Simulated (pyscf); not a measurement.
One four-centre exchange on the singlet surface with elements of a group swapped. ωB97M-D3(BJ)/def2-TZVP, kJ/mol, from the separated reactants. Single points on ωB97X-D3(BJ)/def2-SVP structures (PySCF, gas phase).

| step | barrier | reaction energy | imaginary mode (i cm⁻¹) |
|---|---|---|---|
| `[NH2][Si]([OH])([Cl])[Cl]` + `[ClH]` → `[OH][Si]([Cl])([Cl])[Cl]` + `[NH3]` | 46.2 | -22.8 | 277 |
| `[NH2][Si]([OH])([F])[F]` + `[FH]` -> `[OH][Si]([F])([F])[F]` + `[NH3]` | (withheld) | (withheld) | 730 |

Question: Complete the blanks.

Answer: 
- `[NH2][Si]([OH])([F])[F]` + `[FH]` -> `[OH][Si]([F])([F])[F]` + `[NH3]`, barrier: 16.3
- `[NH2][Si]([OH])([F])[F]` + `[FH]` -> `[OH][Si]([F])([F])[F]` + `[NH3]`, reaction energy: -75.7

Row 1: On the reactant side the descent ends in a complex, 23.7 kJ/mol under the separated species and 64.8 kJ/mol under the saddle at ωB97X-D3(BJ)/def2-TZVP. On the product side the descent ends in an adduct with a N–Si contact (not fully relaxed), 15.9 kJ/mol over the separated species and 55.0 kJ/mol under the saddle at ωB97X-D3(BJ)/def2-TZVP. Row 2: On the reactant side the descent ends in a bound adduct, 45.8 kJ/mol under the separated species and 62.4 kJ/mol under the saddle at ωB97X-D3(BJ)/def2-TZVP. On the product side the descent ends in an adduct with a N–Si contact (not fully relaxed), 5.9 kJ/mol under the separated species and 94.8 kJ/mol under the saddle at ωB97X-D3(BJ)/def2-TZVP. Each row is the saddle that its search found.
